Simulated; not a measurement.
Reaction (substitution at a C–O bond): `CCOC(O)F` + H–F → `CCOC(F)F` + H₂O

Calculated with an electronic-structure code (gas phase, PBE0-D4/def2-TZVP geometries, no zero-point term in ΔE). CCSD(T)/CBS is the MP2 limit (def2-TZVPP, def2-QZVPP) plus CCSD(T) − MP2 in def2-TZVPP, frozen cores. This one scheme is used for every species. Functionals use def2-TZVPP. B3LYP here is the variant with VWN-RPA as its local correlation; programs differ in this. Each species was taken in one conformer, which may not be the lowest.

`CCOC(O)F`:

Z-matrix (Å, degrees):
```
C
C 1 1.513
H 1 1.090 2 111.6
H 1 1.093 2 109.6 3 120.1
H 1 1.092 2 110.4 3 -120.9
O 2 1.422 1 113.6 3 65.2
H 2 1.092 1 110.4 3 -177.3
H 2 1.098 1 110.7 3 -58.3
C 6 1.371 2 115.5 1 -84.3
O 9 1.370 6 114.1 2 82.1
F 9 1.364 6 105.2 2 -157.7
H 9 1.096 6 112.4 2 -39.9
H 10 0.965 9 107.6 6 49.5
```

H–F:

Z-matrix (Å, degrees):
```
F
H 1 0.920
```

`CCOC(F)F`:

Z-matrix (Å, degrees):
```
C
C 1 1.505
H 1 1.092 2 109.9
H 1 1.091 2 110.8 3 -120.0
H 1 1.091 2 110.6 3 119.7
O 2 1.425 1 108.1 3 -179.8
H 2 1.095 1 111.1 3 -59.7
H 2 1.098 1 111.0 3 60.6
C 6 1.348 2 114.2 1 -173.8
F 9 1.338 6 107.7 2 171.3
F 9 1.361 6 111.2 2 -71.4
H 9 1.099 6 113.7 2 49.7
```

H₂O:

```xyz
3

O    -0.190    0.289    0.179
H    -0.390   -0.101   -0.675
H     0.580   -0.188    0.497
```

Question: Is it downhill or uphill in electronic energy at CCSD(T)/CBS, and by how much? (Best estimate.)

Answer: Computed: Nearly level: ΔE = -0.02 eV.

Question: What do these levels give: PBE-D4, r2SCAN-D4, ωB97M-V, PBE, PBE0, B3LYP, HF/def2-TZVPP, MP2/def2-TZVPP, CCSD(T)/def2-TZVPP, MP2/def2-QZVPP, HF/CBS(def2), CCSD/CBS(def2)? (Best estimate.)

Answer: the program gave: PBE-D4 -0.04, r2SCAN-D4 -0.08, ωB97M-V -0.05, PBE -0.07, PBE0 -0.06, B3LYP -0.10, HF/def2-TZVPP -0.15, MP2/def2-TZVPP 0.00, CCSD(T)/def2-TZVPP -0.02, MP2/def2-QZVPP 0.00, HF/CBS(def2) -0.16, CCSD/CBS(def2) -0.04 eV.

Largest T1 diagnostic among the species: 0.011.

The D4 term adds +0.05 eV with B3LYP and +0.03 eV with PBE0; it sums over pairs of atoms, weighted by their polarisabilities, and B3LYP, whose exchange is more repulsive, gets the larger term. In def2-TZVPP, CCSD(T) changes the Hartree–Fock value by +0.13 eV (the triples alone add +0.02 eV) and MP2 changes it by +0.15 eV.

Wall-clock times of runs on species here (2 to 13 atoms): B97M-V/def2-TZVPP single point (3 runs), 0.45 to 11 s each on 2 to 4 threads; CCSD(T)/def2-QZVPP single point (2 runs), 0.75 to 1.4 s each on 2 threads; wB97M-V/def2-TZVPP single point (4 runs), 0.55 to 13 s each on 2 to 4 threads, plus one NVIDIA H100 GPU for one of the runs; MP2/def2-QZVPP single point (2 runs), 2.7 to 33 s each on 2 to 4 threads, plus one NVIDIA H100 GPU for one of the runs. The processor was AMD EPYC 7R13 (where recorded). Some hosts and some GPUs were shared with other jobs. The program was a development build.
